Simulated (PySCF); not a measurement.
Molecule: `Cc1ccco1`, C$_{5}$H$_{6}$O.

Molfile (atoms numbered from 1):
```
C5H6O
     RDKit          3D

 12 12  0  0  0  0  0  0  0  0999 V2000
    1.8638    0.1838    0.3687 C   0  0  0  0  0  0  0  0  0  0  0  0
    0.4163    0.0502    0.0847 C   0  0  0  0  0  0  0  0  0  0  0  0
   -0.3890   -1.0158   -0.2014 C   0  0  0  0  0  0  0  0  0  0  0  0
   -1.7085   -0.4898   -0.3784 C   0  0  0  0  0  0  0  0  0  0  0  0
   -1.5997    0.8536   -0.1879 C   0  0  0  0  0  0  0  0  0  0  0  0
   -0.3216    1.1852    0.0944 O   0  0  0  0  0  0  0  0  0  0  0  0
    2.0385    0.6210    1.3648 H   0  0  0  0  0  0  0  0  0  0  0  0
    2.3591    0.8358   -0.3688 H   0  0  0  0  0  0  0  0  0  0  0  0
    2.3446   -0.8023    0.3348 H   0  0  0  0  0  0  0  0  0  0  0  0
   -0.0744   -2.0545   -0.2760 H   0  0  0  0  0  0  0  0  0  0  0  0
   -2.6158   -1.0400   -0.6179 H   0  0  0  0  0  0  0  0  0  0  0  0
   -2.3133    1.6728   -0.2171 H   0  0  0  0  0  0  0  0  0  0  0  0
  1  2  1  0
  2  3  2  0
  3  4  1  0
  4  5  2  0
  5  6  1  0
  6  2  1  0
  1  7  1  0
  1  8  1  0
  1  9  1  0
  3 10  1  0
  4 11  1  0
  5 12  1  0
M  END
```

Geometry PBE0-D3(BJ)/def2-SVP throughout; GIAO in PySCF 2.14.0 with density-fitted response routines, gas phase, one conformer, non-relativistic; equivalent atoms averaged; basis pcSseg-2.

For orientation, mPW1PW91 gives these shifts δ (against TMS at the same level): C2 161.4, C5 149.0, C4 119.3, C3 115.2, C1 15.6, H12 7.41, H11 6.46, H10 6.18, H7/H8/H9 2.30 ppm.

A run gave: C2 149.4, C5 137.6, C4 108.2, C3 104.9, C1 15.7, H12 7.42, H11 6.31, H10 6.04, H7/H8/H9 2.35 ppm (shifts δ (against TMS at the same level)).

Problem. Which functional was used in that run?
A. B97-D
B. KT3
C. LDA
D. HF
E. PBE0

Solution. B. C2 tells them apart best: KT3 gives 149.4, LDA gives 163.4, PBE0 gives 161.1, B97-D gives 155.0, HF gives 164.3 ppm.

Wall times with 12 atoms in the input: HF/pcSseg-2 NMR shielding, 19 s; mPW1PW91/pcSseg-2 NMR shielding, 29 s; PBE0/pcSseg-2 NMR shielding, 29 s; B97-D/pcSseg-2 NMR shielding, 43 s; KT3/pcSseg-2 NMR shielding, 43 s; LDA/pcSseg-2 NMR shielding, 44 s. They ran on one thread of Arm Neoverse V1 (where recorded). This isn't a like-for-like benchmark. Some hosts were shared, so the times are rough.
